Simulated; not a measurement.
Job for the program: R-PBE/def2-TZVPPD on NH3 (SMILES N) with ghost functions, monomers drawn apart or pushed together. Files ending in .json are basis or fitting sets from the Basis Set Exchange.

Input:
```yaml
crystal:
  periodic: [false, false, false]
  atoms:
    - {symbol: N, position_ang: [0.30393025, -0.18054828, 0.19997360]}
    - {symbol: H, position_ang: [0.10749778, 0.32428454, 1.06416388]}
    - {symbol: H, position_ang: [0.61982082, 0.49512376, -0.48656247]}
    - {symbol: H, position_ang: [-0.57330430, -0.55874761, -0.13961966]}
basis:
  gaussian:
    orbitals: def2-TZVPPD.json
    ghost_atoms:
      - {symbol: C, position_ang: [-0.07940907, -0.64508289, 4.51519179]}
      - {symbol: N, position_ang: [0.12883662, 0.74708845, 4.10701410]}
      - {symbol: H, position_ang: [0.46137840, -1.29763584, 3.82946597]}
      - {symbol: H, position_ang: [-1.13972967, -0.88728214, 4.42909141]}
      - {symbol: H, position_ang: [0.23917294, -0.87449172, 5.53970039]}
      - {symbol: H, position_ang: [1.10631551, 1.00021394, 4.19142160]}
      - {symbol: H, position_ang: [-0.39471905, 1.38134608, 4.69800008]}
hamiltonian:
  xc: {name: PBE}
scf: {lower_state_search: off}
```

Program output:

```
WARN dft: RAYON_NUM_THREADS=2 ignored (pool sized by the plan → 2); use --threads N
Functional definition: PBE
these checks for a lower state are left out or cut short: stability, starts, cluster_reference, orbital_swaps, neighbouring_geometries, increment
integrals: 0.10 GiB planned
949 factors; their error is unknown
mean field: 1.00 GiB planned
mean field evaluation 1: about -1529.6308 eV, gradient 6.6e1 eV
mean field evaluation 2: about -1501.4555 eV, gradient 1.2e2 eV
mean field evaluation 4: about -1537.7878 eV, gradient 2.0e0 eV
mean field evaluation 8: about -1537.7887 eV, gradient 2.7e-2 eV
mean field -1537.78875083 eV, -56.5126942425 hartree, gradient 7.2e-6 eV, S^2 0.000000; 0 other end points of the search recorded, 0 dependent functions left out
reference -1537.78878472 eV, -56.5126954879 hartree; 5, 5 occupied and 242, 242 virtual orbitals, 949 factors
Total energy: -1537.78878472 eV, -56.5126954879 hartree
Checks for a lower state left out: stability, starts, cluster_reference, orbital_swaps, neighbouring_geometries, increment
```

The calculation finished and met its thresholds.

Cost: around 2.4 core-seconds (rough).
